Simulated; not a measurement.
A made-up structure of CCl2F (charge -1), singlet:

```tsv
atom	x (Å)	y (Å)	z (Å)
F1	1.0449	0.0993	0.8477
C2	0.4383	-0.2521	-0.3246
Cl3	-1.0864	-1.2734	0.3215
Cl4	2.1350	-0.0109	2.0410
```

It is relaxed with PBE-D4/def2-SVPD and then PBE0-D4/def2-TZVPD. Atoms count as bonded within 1.22 times the sum of their covalent radii (H–H: 0.88 Å). The end point is not checked to be a true minimum.

(1) Does its bonding change? (Judge from chemistry; the calculation decides.)

Answers

(1) By the calculation: Yes. Formed: C2–Cl4; broken: F1–Cl4.

Where it ends: The first stage lowers the energy by 5.62 eV in 8 steps. It ends as CCl₂F ([F][C]([Cl])[Cl]), total charge -1:
F1  (0.500, 0.864, 0.169)
C2  (0.915, -0.437, 0.197)
Cl3  (-0.743, -1.361, 0.624)
Cl4  (1.860, -0.504, 1.896)
(Å)

Labels in which every atom is bracketed show which atoms are joined, not bond orders.

For scale, one of the runs: PBE0-D4/def2-TZVPD relaxation, 169 basis functions, launched by `dft run in.yaml --threads 2 --pin off --events-out ev --progress --plain --max-ram 4352MiB`. Hardware: 2 CPU threads of an AMD EPYC 7B13, shared host. Wall time about 55 s.
